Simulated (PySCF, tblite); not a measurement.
# CH3NO: Lewis adducts, NMR shifts, part 2 of 3

tblite 0.8.0 and PySCF 2.14.0. Atoms count from 0. Earlier steps stand in the parts before.

## 12. Infrared spectrum with GFN2-xTB

What the job is given:

```
{"job": {"kind": "ir", "xc": "GFN2-xTB", "basis": "xTB"}, "charge": -1, "multiplicity": 1}
N     -0.794358     0.227240     0.050307
C      0.698328     0.100700    -0.279616
O      1.123824    -1.078787    -0.554986
H     -0.955854    -0.430305     0.814092
H     -1.280337    -0.184367    -0.747516
H      1.177788     0.602520     0.637920
H      0.812781     0.879675    -1.118327
```

Standard output:

```text
mode    cm-1     km/mol
  1     282.6     51.47
  2     483.3     16.24
  3     786.5    220.71
  4     869.9      5.08
  5    1060.1      9.32
  6    1195.6     89.31
  7    1294.7    475.11
  8    1297.8      7.56
  9    1366.8    252.39
 10    1519.8    188.42
 11    1605.2     13.21
 12    2137.2    646.65
 13    2342.8    535.53
 14    3315.9     44.41
 15    3333.0     75.44
ZPE 136.921  H(298)-E 149.219  G(298)-E 71.689 kJ/mol  S 260.04 J/(mol K)
```

The strongest bands and the atoms that carry them (share of the mass-weighted mode):

```tsv
cm⁻¹	km/mol	atoms
786	220.7	C1 46 %, N0 45 %
1196	89.3	C1 30 %, H5 17 %, H6 17 %, H4 13 %
1295	475.1	C1 48 %, O2 43 %
1367	252.4	H6 41 %, H5 41 %, C1 12 %
1520	188.4	H6 46 %, H5 46 %
2137	646.6	H5 47 %, H6 47 %
2343	535.5	H6 49 %, H5 49 %
3333	75.4	H3 51 %, H4 41 %
```

## 13. Relaxing the molecule at PBE0-D3(BJ)/ma-def2-SVP

This step treats CH₄NO−, `NC[O-]`.

The job, as its differences from that of step 12:

```diff
@@ -1,2 +1,2 @@
-{"job": {"kind": "ir", "xc": "GFN2-xTB", "basis": "xTB"}, "charge": -1, "multiplicity": 1}
+{"job": {"xc": "PBE0", "basis": "ma-def2-SVP", "d3": "d3bj", "grid": 1, "kind": "geom"}, "charge": -1, "multiplicity": 1}
 N     -0.794358     0.227240     0.050307
```

Standard output:

```text
step   0  E = -170.16885661  max force = 0.023068
step   1  E = -170.16870778  max force = 0.010049
step   2  E = -170.16957493  max force = 0.005340
step   3  E = -170.16976968  max force = 0.002237
step   4  E = -170.16977818  max force = 0.000543
step   5  E = -170.16977850  max force = 0.000131
optimisation converged
```

It took 6.1 s on 1 thread of Intel Xeon 6975P-C, shared host.

Step by step: (the energy doesn't fall at every step)

```tsv
step	energy from step 0 (eV)	largest force component (eV/Å)
0	0.0000	1.1862
1	0.0040	0.5167
2	-0.0195	0.2746
3	-0.0248	0.1150
4	-0.0251	0.0279
5	-0.0251	0.0067
```

Distances of close pairs at the start and the end, largest changes first:

```tsv
bond	before (Å)	after (Å)	change (Å)
C1–O2	1.284	1.313	+0.029
N0–C1	1.534	1.512	-0.022
C1–H5	1.150	1.139	-0.011
C1–H6	1.150	1.139	-0.011
N0–H3	1.021	1.024	+0.003
N0–H4	1.021	1.024	+0.003
```

The final coordinates are the input of the step that follows.

```tsv
at the end point	value
point group (found at 0.08 Å tolerance)	Cs
rotational constants (GHz, main isotopes)	42.117, 10.354, 9.191
```

## 14. Harmonic vibrations (CH₄NO−): PBE0-D3(BJ)/ma-def2-SVP

What the job is given:

```
{"job": {"xc": "PBE0", "basis": "ma-def2-SVP", "d3": "d3bj", "grid": 2, "kind": "hessian"}, "charge": -1, "multiplicity": 1}
N     -0.131778     0.257026     0.717934
C      0.220134     0.100431    -0.743745
O      0.554556    -1.109639    -1.127119
H      0.673016    -0.130946     1.217484
H     -0.859749    -0.443605     0.882180
H      1.023506     0.895762    -0.886178
H     -0.694490     0.540223    -1.261758
```

Standard output:

```text
coarse grid: 5720 points
cycle   1  E = -169.9556550387  dE =  2.289e-01  |g| = 9.008e-01  |ddm| = 2.537e+00
cycle   2  E = -166.3154618315  dE =  3.640e+00  |g| = 2.920e+00  |ddm| = 6.626e+01
cycle   3  E = -170.0977507520  dE = -3.782e+00  |g| = 4.252e-01  |ddm| = 6.603e+01
cycle   4  E = -170.1284972208  dE = -3.075e-02  |g| = 2.733e-01  |ddm| = 8.076e-01
cycle   5  E = -170.1445644054  dE = -1.607e-02  |g| = 5.239e-02  |ddm| = 3.876e-01
cycle   6  E = -170.1450461101  dE = -4.817e-04  |g| = 1.901e-02  |ddm| = 6.767e-02
cycle   7  E = -170.1451245583  dE = -7.845e-05  |g| = 4.226e-03  |ddm| = 3.020e-02
cycle   8  E = -170.1451291997  dE = -4.641e-06  |g| = 7.796e-04  |ddm| = 5.137e-03
final grid: 54896 points
cycle   9  E = -170.1697611606  dE = -4.444e-06  |g| = 9.745e-03  |ddm| = 2.654e-02
cycle  10  E = -170.1697144136  dE =  4.675e-05  |g| = 1.820e-02  |ddm| = 3.116e-02
cycle  11  E = -170.1697791247  dE = -6.471e-05  |g| = 1.279e-03  |ddm| = 2.379e-02
cycle  12  E = -170.1697795270  dE = -4.023e-07  |g| = 1.607e-04  |ddm| = 2.414e-03
cycle  13  E = -170.1697795321  dE = -5.079e-09  |g| = 7.254e-05  |ddm| = 3.446e-04
cycle  14  E = -170.1697795332  dE = -1.043e-09  |g| = 1.952e-05  |ddm| = 9.675e-05
cycle  15  E = -170.1697795332  dE = -8.754e-11  |g| = 1.377e-06  |ddm| = 2.725e-05
converged SCF energy = -170.1697795332

mode    cm-1
  1     324.3
  2     490.6
  3     850.5
  4     903.5
  5    1031.3
  6    1232.4
  7    1281.3
  8    1322.5
  9    1371.0
 10    1473.0
 11    1622.2
 12    2608.4
 13    2659.2
 14    3469.2
 15    3545.2
ZPE 144.656  H(298)-E 156.742  G(298)-E 79.601 kJ/mol  S 258.73 J/(mol K)
```

Run time: 31 s. Hardware: 1 thread of Intel Xeon 6975P-C, shared host; peak memory 1.1 GiB.

Zero-point energy 144.66 kJ/mol (xTB gave 136.92).

## 15. Single point (CH4NO−): wB97X-D3(BJ)/ma-def2-TZVP

Geometry: PBE0-D3(BJ)/ma-def2-SVP.

The job, as its differences from that of step 14:

```diff
@@ -1,2 +1,2 @@
-{"job": {"xc": "PBE0", "basis": "ma-def2-SVP", "d3": "d3bj", "grid": 2, "kind": "hessian"}, "charge": -1, "multiplicity": 1}
+{"job": {"kind": "sp", "xc": "wB97X", "basis": "ma-def2-TZVP", "d3": "d3bj", "grid": 2}, "charge": -1, "multiplicity": 1}
 N     -0.131778     0.257026     0.717934
```

Standard output:

```text
coarse grid: 5720 points
cycle   1  E = -170.4053017839  dE =  2.316e-01  |g| = 9.627e-01  |ddm| = 1.720e+00
cycle   2  E = -169.9976489631  dE =  4.077e-01  |g| = 1.697e+00  |ddm| = 2.573e+01
cycle   3  E = -170.5969026952  dE = -5.993e-01  |g| = 1.551e-01  |ddm| = 2.476e+01
cycle   4  E = -170.6017261537  dE = -4.823e-03  |g| = 7.690e-02  |ddm| = 4.253e-01
cycle   5  E = -170.6030076492  dE = -1.281e-03  |g| = 1.459e-02  |ddm| = 2.747e-01
cycle   6  E = -170.6030920025  dE = -8.435e-05  |g| = 5.335e-03  |ddm| = 1.664e-01
cycle   7  E = -170.6031062540  dE = -1.425e-05  |g| = 1.615e-03  |ddm| = 6.086e-02
cycle   8  E = -170.6031088016  dE = -2.548e-06  |g| = 5.329e-04  |ddm| = 3.056e-02
final grid: 54896 points
cycle   9  E = -170.5981820965  dE = -2.708e-05  |g| = 4.461e-03  |ddm| = 2.222e-02
cycle  10  E = -170.5981808272  dE =  1.269e-06  |g| = 5.343e-03  |ddm| = 5.680e-03
cycle  11  E = -170.5981855539  dE = -4.727e-06  |g| = 4.816e-04  |ddm| = 4.027e-03
cycle  12  E = -170.5981856218  dE = -6.797e-08  |g| = 1.971e-04  |ddm| = 1.368e-03
cycle  13  E = -170.5981856385  dE = -1.668e-08  |g| = 4.836e-05  |ddm| = 8.476e-04
cycle  14  E = -170.5981856419  dE = -3.401e-09  |g| = 1.464e-05  |ddm| = 6.251e-04
converged SCF energy = -170.5981856419
```

Run time: 2.3 s. Hardware: 1 thread of Intel Xeon 6975P-C, shared host; peak memory 0.52 GiB.

## 16. Optimising the geometry with GFN2-xTB

This step treats CH4NO2−, `N[C@H]([O-])O`.

What the job is given:

```
{"job": {"kind": "relax", "xc": "GFN2-xTB", "basis": "xTB"}, "charge": -1, "multiplicity": 1}
N     -0.674100    -0.061200    -0.011500
C      0.650100     0.054800    -0.030400
O      1.445000    -0.894500    -0.057500
H     -1.125100    -0.955700    -0.074000
H     -1.282200     0.760800     0.050900
H      0.998200     1.103600     0.038500
O      0.720200    -0.099900     1.432000
H      0.770300    -0.197100     2.407000
```

Standard output:

```text
step      E/eV     max force
  0    -414.24631   10.615
  1    -416.11990    8.524
  2    -417.25318    3.322
  3    -417.73808    2.387
  4    -417.97455    2.370
  5    -418.23475    2.618
  6    -418.47258    1.933
  7    -418.65277    1.490
  8    -418.77584    1.170
  9    -418.96109    1.390
 10    -419.02342    1.468
 11    -419.09896    1.216
 12    -419.20542    0.989
 13    -419.25094    0.681
 14    -419.27310    0.470
 15    -419.27854    0.326
 16    -419.28530    0.236
 17    -419.28694    0.224
 18    -419.28797    0.156
 19    -419.28908    0.097
 20    -419.28993    0.101
 21    -419.29056    0.077
 22    -419.29105    0.067
 23    -419.29146    0.065
 24    -419.29172    0.045
 25    -419.29185    0.030
 26    -419.29193    0.033
 27    -419.29203    0.040
 28    -419.29214    0.044
 29    -419.29224    0.031
 30    -419.29235    0.043
 31    -419.29250    0.056
 32    -419.29275    0.063
 33    -419.29307    0.071
 34    -419.29335    0.054
 35    -419.29352    0.040
 36    -419.29363    0.036
 37    -419.29370    0.025
 38    -419.29374    0.022
 39    -419.29377    0.020
 40    -419.29380    0.024
 41    -419.29383    0.019
 42    -419.29384    0.011
 43    -419.29385    0.006
```

The steps of the relaxation: (not every step is listed)

```tsv
step	energy from step 0 (eV)	largest force (eV/Å)
0	0.0000	10.6151
1	-1.8736	8.5237
2	-3.0069	3.3222
3	-3.4918	2.3869
4	-3.7282	2.3699
5	-3.9884	2.6182
6	-4.2263	1.9334
7	-4.4065	1.4901
8	-4.5295	1.1702
11	-4.8526	1.2158
14	-5.0268	0.4701
17	-5.0406	0.2243
20	-5.0436	0.1010
23	-5.0451	0.0653
26	-5.0456	0.0332
29	-5.0459	0.0306
32	-5.0464	0.0631
35	-5.0472	0.0397
38	-5.0474	0.0217
39	-5.0475	0.0196
40	-5.0475	0.0237
41	-5.0475	0.0187
42	-5.0475	0.0110
43	-5.0475	0.0065
```

Distances of close pairs at the start and the end, largest changes first:

```tsv
bond	before (Å)	after (Å)	change (Å)
N0–C1	1.329	1.495	+0.165
C1–O6	1.472	1.519	+0.047
C1–H5	1.107	1.138	+0.031
C1–O2	1.238	1.263	+0.025
O6–H7	0.981	0.963	-0.018
N0–H3	1.004	1.018	+0.015
N0–H4	1.024	1.018	-0.007
```

The next job starts from the end point, and lists it.

## 17. Harmonic vibrations with GFN2-xTB

What the job is given:

```
{"job": {"kind": "ir", "xc": "GFN2-xTB", "basis": "xTB"}, "charge": -1, "multiplicity": 1}
N     -0.711196    -0.011119    -0.307363
C      0.681126     0.053067     0.232718
O      1.397119    -0.962506     0.006530
H     -1.055637    -0.946885    -0.100182
H     -1.279522     0.644390     0.224577
H      1.058709     1.060562    -0.137593
O      0.516753     0.331288     1.717224
H      0.895015    -0.457940     2.118926
```

Standard output:

```text
mode    cm-1     km/mol
  1     225.6     55.99
  2     242.3     73.04
  3     411.8     13.29
  4     448.7      8.30
  5     570.4     42.78
  6     708.2    298.36
  7     849.1    287.49
  8    1002.8    142.93
  9    1084.8     19.44
 10    1102.3     80.50
 11    1275.2    117.78
 12    1330.5     24.73
 13    1452.8    605.96
 14    1556.5     41.71
 15    2395.0    520.87
 16    3331.9     39.54
 17    3370.0     55.67
 18    3570.6      6.05
ZPE 149.105  H(298)-E 164.412  G(298)-E 78.363 kJ/mol  S 288.61 J/(mol K)
```

Which atoms move in the most intense modes:

```tsv
cm⁻¹	km/mol	atoms
242	73.0	H7 73 %, H3 11 %
708	298.4	C1 61 %, O6 19 %
849	287.5	N0 40 %, C1 38 %
1003	142.9	H4 53 %, N0 15 %, H3 13 %
1102	80.5	H3 34 %, C1 21 %, H7 15 %
1275	117.8	H5 85 %
1453	606.0	C1 56 %, O2 22 %
2395	520.9	H5 95 %
```

## 18. Optimising the geometry at PBE0-D3(BJ)/ma-def2-SVP

This step treats CH4NO2−, `N[C@H]([O-])O`.

The job, as its differences from that of step 17:

```diff
@@ -1,2 +1,2 @@
-{"job": {"kind": "ir", "xc": "GFN2-xTB", "basis": "xTB"}, "charge": -1, "multiplicity": 1}
+{"job": {"xc": "PBE0", "basis": "ma-def2-SVP", "d3": "d3bj", "grid": 1, "kind": "geom"}, "charge": -1, "multiplicity": 1}
 N     -0.711196    -0.011119    -0.307363
```

Standard output:

```text
step   0  E = -245.29690513  max force = 0.017368
step   1  E = -245.29762653  max force = 0.006957
step   2  E = -245.29789679  max force = 0.004321
step   3  E = -245.29797622  max force = 0.001341
step   4  E = -245.29802630  max force = 0.001197
step   5  E = -245.29806534  max force = 0.001793
step   6  E = -245.29809438  max force = 0.001577
step   7  E = -245.29811048  max force = 0.000863
step   8  E = -245.29811566  max force = 0.000209
optimisation converged
```

Wall time 14 s (1 thread of Intel Xeon 6975P-C, shared host).

Relaxation path:

```tsv
step	energy from step 0 (eV)	largest force component (eV/Å)
0	0.0000	0.8931
1	-0.0196	0.3577
2	-0.0270	0.2222
3	-0.0291	0.0690
4	-0.0305	0.0616
5	-0.0316	0.0922
6	-0.0324	0.0811
7	-0.0328	0.0444
8	-0.0329	0.0107
```

Distances of close pairs at the start and the end, largest changes first:

```tsv
bond	before (Å)	after (Å)	change (Å)
C1–O2	1.263	1.290	+0.027
C1–O6	1.519	1.505	-0.014
N0–C1	1.495	1.483	-0.012
C1–H5	1.138	1.131	-0.007
N0–H3	1.018	1.022	+0.004
N0–H4	1.018	1.021	+0.003
O6–H7	0.963	0.966	+0.003
```

The final coordinates are the input of the step that follows.

```tsv
at the end point	value
point group (found at 0.08 Å tolerance)	C1
rotational constants (GHz, main isotopes)	10.193, 9.325, 5.455
```

## 19. Harmonic vibrations (CH4NO2−): PBE0-D3(BJ)/ma-def2-SVP

What the job is given:

```
{"job": {"xc": "PBE0", "basis": "ma-def2-SVP", "d3": "d3bj", "grid": 2, "kind": "hessian"}, "charge": -1, "multiplicity": 1}
N     -0.980600    -0.259396     0.366691
C      0.435556    -0.007448     0.006582
O      1.111195    -1.077342    -0.242007
H     -0.958956    -1.126882     0.906863
H     -1.292656     0.478086     0.999471
H      0.402126     0.773708    -0.810127
O      1.040940     0.770097     1.144409
H      1.748473     0.155567     1.377618
```

Standard output:

```text
coarse grid: 6800 points
cycle   1  E = -245.0352229514  dE =  4.271e-01  |g| = 1.024e+00  |ddm| = 2.912e+00
cycle   2  E = -243.8891263726  dE =  1.146e+00  |g| = 2.375e+00  |ddm| = 3.740e+01
cycle   3  E = -245.2128081016  dE = -1.324e+00  |g| = 4.622e-01  |ddm| = 3.647e+01
cycle   4  E = -245.2535842053  dE = -4.078e-02  |g| = 1.579e-01  |ddm| = 9.802e-01
cycle   5  E = -245.2578040789  dE = -4.220e-03  |g| = 4.809e-02  |ddm| = 2.018e-01
cycle   6  E = -245.2582532960  dE = -4.492e-04  |g| = 1.252e-02  |ddm| = 6.982e-02
cycle   7  E = -245.2582842980  dE = -3.100e-05  |g| = 3.591e-03  |ddm| = 2.733e-02
cycle   8  E = -245.2582867416  dE = -2.444e-06  |g| = 1.169e-03  |ddm| = 7.371e-03
final grid: 66104 points
cycle   9  E = -245.2980781450  dE = -1.675e-05  |g| = 9.350e-03  |ddm| = 4.553e-02
cycle  10  E = -245.2980496299  dE =  2.852e-05  |g| = 1.539e-02  |ddm| = 4.195e-02
cycle  11  E = -245.2980942714  dE = -4.464e-05  |g| = 9.338e-04  |ddm| = 2.900e-02
cycle  12  E = -245.2980944382  dE = -1.668e-07  |g| = 3.134e-04  |ddm| = 2.731e-03
cycle  13  E = -245.2980944554  dE = -1.720e-08  |g| = 9.956e-05  |ddm| = 6.330e-04
cycle  14  E = -245.2980944575  dE = -2.041e-09  |g| = 2.020e-05  |ddm| = 1.297e-04
cycle  15  E = -245.2980944576  dE = -9.084e-11  |g| = 3.749e-06  |ddm| = 4.055e-05
converged SCF energy = -245.2980944576

mode    cm-1
  1     203.4
  2     293.2
  3     433.4
  4     478.4
  5     600.4
  6     751.0
  7     896.0
  8     991.4
  9    1132.5
 10    1182.9
 11    1294.6
 12    1319.8
 13    1482.0
 14    1579.9
 15    2743.3
 16    3489.5
 17    3594.0
 18    3838.9
ZPE 157.336  H(298)-E 172.292  G(298)-E 86.834 kJ/mol  S 286.63 J/(mol K)
```

Run time: 59 s. Hardware: 1 thread of Intel Xeon 6975P-C, shared host; peak memory 1.3 GiB.

Zero-point energy 157.34 kJ/mol (xTB gave 149.10).

(Part 2 of 3 ends here.)
